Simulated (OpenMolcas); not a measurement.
# HCl (hydrogen chloride): a chain of runs

Wanted: a series of 9 runs (HF/3-21G, CASSCF(8,5)/3-21G, CASPT2(8,5)/3-21G, CASPT2[IPEA 0](8,5)/3-21G, SC-NEVPT2(8,5)/3-21G, PC-NEVPT2(8,5)/3-21G, MC-PDFT[tPBE](8,5)/3-21G, MRCI(8,5)/3-21G, and more) of HCl (hydrogen chloride). 

Program for the calculation: OpenMolcas 26.06.

### Step 1. Starting point

HCl: 2 atoms, total charge 0, spin state singlet. As SMILES, `Cl`. The Cl1–H2 distance was set to 3.197 Å, away from the relaxed value.

### Step 2. A single-point energy at HF/3-21G (run 1)

The input, step1.inp:

```
* ClH Hartree-Fock
&gateway
baslib=$CurrDir
coord
2
angstrom
Cl       2.184018      -0.714006       1.123209
H       -0.546000       0.178500      -0.280800
basis=3-21G
group=NoSym
&seward
&scf
prorbitals=1 1
```

The basis set 3-21G is read from a file made from the Basis Set Exchange's data (not shown).

Command:

```sh
$ export MOLCAS_MEM=1860
$ pymolcas step1.inp > step1.log
```

What it wrote, shortened:

```text
--- Start Module: gateway ---
[...]
--- Stop Module: gateway /rc=_RC_ALL_IS_WELL_ ---
--- Start Module: seward ---
[...]
      Basis functions           15
--- Stop Module: seward /rc=_RC_ALL_IS_WELL_ ---
--- Start Module: scf ---
[...]
       Convergence after   8 Iterations
[...]
::    Total SCF energy                               -457.6258849434
[...]
      Total spin, S                                     0.0000000000
[...]
      Total electronic charge=   18.000000
      Total            charge=   -0.000000
[...]
      Dipole Moment (debye):
      Origin of the operator (angstrom)=    2.1075   -0.6890    1.0839
                   X= -3.6714E+00               Y=  1.2003E+00               Z= -1.8881E+00           Total=  4.2994E+00
      Quadrupole Moment (debye*angstrom):
[...]
--- Stop Module: scf /rc=_RC_ALL_IS_WELL_ ---
[...]
```

Run time: 1.3 s. Hardware: 1 thread of Arm Neoverse V2, shared host; peak memory 0.37 GiB.

### Step 3. The energy at CASSCF(8,5)/3-21G (run 2)

The input, step2.input:

```
* ClH CASSCF
>>> EXPORT MOLCAS_PRINT=2

&GATEWAY
  BasLib = $CurrDir
  Coord
  2
  angstrom
  Cl       2.184018      -0.714006       1.123209
  H       -0.546000       0.178500      -0.280800
  Basis = 3-21G
  Group = NoSym

&SEWARD

&RASSCF
  FileOrb = $CurrDir/step1.ScfOrb
  Spin = 1
  Nactel = 8 0 0
  Inactive = 5
  Ras2 = 5
  OrbListing = Nothing
```

The basis set 3-21G is read from a file made from the Basis Set Exchange's data (not shown).

Command:

```sh
$ export MOLCAS_MEM=1860
$ pymolcas step2.input > step2.log
```

What it wrote, shortened:

```text
--- Start Module: gateway ---
[...]
--- Stop Module: gateway /rc=_RC_ALL_IS_WELL_ ---
--- Start Module: seward ---
[...]
      Basis functions           15
--- Stop Module: seward /rc=_RC_ALL_IS_WELL_ ---
--- Start Module: rasscf ---
[...]
      Number of active orbitals                  5
[...]
      Spin quantum number                      0.0
[...]
      Active orbitals                            5
[...]
      Number of CSFs                            15
[...]
      Number of root(s) required                 1
[...]
      Convergence after  7 iterations
[...]
      printout of CI-coefficients larger than  0.05 for root  1
      energy=    -457.774870
      conf/sym  11111     Coeff  Weight
             1  22220  -0.77399 0.59906
             4  22202   0.63317 0.40091
      Natural orbitals and occupation numbers for root  1
      sym 1:   1.999959   1.999984   1.999984   1.198187   0.801886
      ************************************************************************************************************************
      *                                                    Final results                                                     *
[...]
::    RASSCF root number  1 Total energy:   -457.77486993
[...]
      Total electronic charge=   18.000000
      Total            charge=   -0.000000
[...]
      Dipole Moment (debye):
      Origin of the operator (angstrom)=    2.1075   -0.6890    1.0839
                   X= -8.4467E-02               Y=  2.7614E-02               Z= -4.3440E-02           Total=  9.8916E-02
      Quadrupole Moment (debye*angstrom):
[...]
--- Stop Module: rasscf /rc=_RC_ALL_IS_WELL_ ---
[...]
```

Wall time 1.4 s (1 thread of Arm Neoverse V2, shared host); peak memory 0.37 GiB.

Runs 3 to 6 aren't shown in full; the table further down has their settings and results.

### Step 4. The energy at MC-PDFT[tPBE](8,5)/3-21G (run 7)

The input, step7.input:

```
* ClH MC-PDFT

&GATEWAY
  BASLIB=$CurrDir
  COORD
  2
  angstrom
  Cl       2.184018      -0.714006       1.123209
  H       -0.546000       0.178500      -0.280800
  BASIS=3-21G
  GROUP=NoSym

&SEWARD

&RASSCF
  FILEORB=$CurrDir/step2.RasOrb
  SPIN=1
  NACTEL=8 0 0
  INACTIVE=5
  RAS2=5
  ORBLISTING=Nothing

&MCPDFT
  KSDFT=T:PBE
```

The basis set 3-21G is read from a file made from the Basis Set Exchange's data (not shown).

Command:

```sh
$ export MOLCAS_MEM=1860
$ pymolcas step7.input > step7.log
```

What it wrote, shortened:

```text
--- Start Module: gateway ---
[...]
--- Stop Module: gateway /rc=_RC_ALL_IS_WELL_ ---
[...]
      Basis functions           15
[...]
--- Start Module: rasscf ---
[...]
      Number of active orbitals                  5
[...]
      Spin quantum number                      0.0
[...]
      Active orbitals                            5
[...]
      Number of CSFs                            15
[...]
      Number of root(s) required                 1
[...]
      Convergence after  4 iterations
[...]
      printout of CI-coefficients larger than  0.05 for root  1
      energy=    -457.774870
      conf/sym  11111     Coeff  Weight
             1  22220  -0.77399 0.59906
             4  22202   0.63317 0.40091
      Natural orbitals and occupation numbers for root  1
      sym 1:   1.999959   1.999984   1.999984   1.198187   0.801886
      ************************************************************************************************************************
      *                                                    Final results                                                     *
[...]
::    RASSCF root number  1 Total energy:   -457.77486993
[...]
      Total electronic charge=   18.000000
      Total            charge=   -0.000000
[...]
      Dipole Moment (debye):
      Origin of the operator (angstrom)=    2.1075   -0.6890    1.0839
                   X= -8.4467E-02               Y=  2.7614E-02               Z= -4.3440E-02           Total=  9.8916E-02
      Quadrupole Moment (debye*angstrom):
[...]
--- Stop Module: rasscf /rc=_RC_ALL_IS_WELL_ ---
--- Start Module: mcpdft ---
[...]
 ###    WARNING: Deprecation warning: KSDF should be replaced                ###
 ###    with FUNC keyword                                                    ###
 ###############################################################################
[...]
::    MCPDFT root number  1 Total energy:   -458.22222094
--- Stop Module: mcpdft /rc=_RC_ALL_IS_WELL_ ---
[...]
```

Wall time 1.5 s (1 thread of Arm Neoverse V2, shared host); peak memory 0.37 GiB.

Run 8 isn't shown in full; the table further down has it.

### Step 5. The energy at MRACPF(8,5)/3-21G (run 9)

The input, step9.inp:

```
* ClH MR-ACPF

&GATEWAY
 BasLib = $CurrDir
 Coord
 2
 angstrom
 Cl       2.184018      -0.714006       1.123209
 H       -0.546000       0.178500      -0.280800
 Basis = 3-21G
 Group = NoSym

&SEWARD

&RASSCF
 FileOrb = $CurrDir/step2.RasOrb
 Spin = 1
 Nactel = 8 0 0
 Inactive = 5
 Ras2 = 5
 OrbListing = Nothing

&MOTRA
 LumOrb
 Frozen = 5

&GUGA
 Electrons = 8
 Spin = 1
 Inactive = 0
 Active = 5
 CIAll = 1

&MRCI
 ACPF
```

The basis set 3-21G is read from a file made from the Basis Set Exchange's data (not shown).

Command:

```sh
$ export MOLCAS_MEM=1860
$ pymolcas step9.inp > step9.log
```

What it wrote, shortened:

```text
--- Start Module: gateway ---
[...]
--- Stop Module: gateway /rc=_RC_ALL_IS_WELL_ ---
[...]
      Basis functions           15
[...]
      Number of active orbitals                  5
[...]
      Spin quantum number                      0.0
[...]
      Active orbitals                            5
[...]
      Number of CSFs                            15
[...]
      Number of root(s) required                 1
[...]
      Convergence after  4 iterations
[...]
      printout of CI-coefficients larger than  0.05 for root  1
      energy=    -457.774870
      conf/sym  11111     Coeff  Weight
             1  22220  -0.77399 0.59906
             4  22202   0.63317 0.40091
      Natural orbitals and occupation numbers for root  1
      sym 1:   1.999959   1.999984   1.999984   1.198187   0.801886
      ************************************************************************************************************************
      *                                                    Final results                                                     *
[...]
::    RASSCF root number  1 Total energy:   -457.77486993
[...]
      Dipole Moment (debye):
      Origin of the operator (angstrom)=    2.1075   -0.6890    1.0839
                   X= -8.4467E-02               Y=  2.7614E-02               Z= -4.3440E-02           Total=  9.8916E-02
      Quadrupole Moment (debye*angstrom):
[...]
      *** WARNING: Default frozen orbitals is overwritten by user input.
      *** Default values:   5
[...]
--- Start Module: guga ---
[...]
--- Stop Module: guga /rc=_RC_ALL_IS_WELL_ ---
--- Start Module: mrci ---
[...]
       USE THE DEFAULT ACPF G-VALUE GFAC=  0.25000000000000000
[...]
    MR ACPF CALCULATION.
[...]
            REFERENCE CI ENERGY:  -457.77486993
[...]
        ACPF CORRELATION ENERGY:    -0.03502778
                    ACPF ENERGY:  -457.80989771
[...]
      Total electronic charge=   18.000000
      Total            charge=   -0.000000
[...]
  ACPF State   1     Total energy:   -457.80989771
[...]
--- Stop Module: mrci /rc=_RC_ALL_IS_WELL_ ---
[...]
```

Wall time 1.5 s (1 thread of Arm Neoverse V2, shared host); peak memory 0.37 GiB.

### Step 6. Overview of the runs

```
run                      level   active rule  inactive  energy (Eh)  dipole moment (D) of the reference  wall time
  1                   HF/3-21G             –         –  -457.625885                                4.30      1.3 s
  2          CASSCF(8,5)/3-21G  full valence         5  -457.774870                                0.10      1.4 s
  3          CASPT2(8,5)/3-21G  full valence         5  -457.804546                                0.10      1.4 s
  4  CASPT2[IPEA 0](8,5)/3-21G  full valence         5  -457.804994                                0.10      1.4 s
  5       SC-NEVPT2(8,5)/3-21G  full valence         5  -457.799448                                0.10      1.4 s
  6       PC-NEVPT2(8,5)/3-21G  full valence         5  -457.799620                                0.10      1.4 s
  7   MC-PDFT[tPBE](8,5)/3-21G  full valence         5  -458.222221                                0.10      1.5 s
  8            MRCI(8,5)/3-21G  full valence         5  -457.809491                                0.10      1.4 s
  9          MRACPF(8,5)/3-21G  full valence         5  -457.809898                                0.10      1.5 s
```

### Step 7. What came out

| quantity | value |
| --- | --- |
| run 9, MRACPF(8,5)/3-21G: total energy | -457.80990 Eh |
| run 9, MRACPF(8,5)/3-21G: dipole moment (CASSCF density) | 0.10 D |

In words: Below the HF energy at the same shape and in the same basis (3-21G): CASSCF(8,5) -149.0 mEh; CASPT2(8,5) -178.7 mEh; CASPT2[IPEA 0](8,5) -179.1 mEh; SC-NEVPT2(8,5) -173.6 mEh; PC-NEVPT2(8,5) -173.7 mEh; MRCI(8,5) -183.6 mEh. Active-space methods hold only the correlation inside their space unless a perturbation or CI step follows. In run 1 a closed-shell determinant meets a far-stretched bond, which it describes badly. All runs together took 13 s, the longest 1.5 s.
